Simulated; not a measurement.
Smallest direct gap on the k points sampled of rock-salt SrTe at several levels of theory

No measured value is used here.

| level (code) | value (eV) |
|---|---|
| LDA+SOC | ___ |
| BLYP | 2.56 |
| r²SCAN+SOC | 2.61 |
| B3LYP (VWN-RPA form) | 3.75 |
| HSE06+SOC | ___ |
| Hartree–Fock | 8.79 |
| G0W0@r²SCAN | 4.01 ± 0.02 |

**Question.** What belongs in the gaps?

**Answer.** 
- LDA+SOC, value (eV): 2.07
- HSE06+SOC, value (eV): 2.97

Computed values are for a static lattice. Levels without +SOC have no spin–orbit coupling; where heavier elements are present it shifts gaps, mostly down, and can invert bands.  A ± on a computed value is a rough bar: the spread of its extrapolation, a floor set from checks against published values, or a statistical error. Values are at the measured cell. Cutoffs and k meshes differ between the levels. The program's density-functional and Hartree–Fock values are scalar-relativistic unless marked +SOC, with PAW data made under PBE.
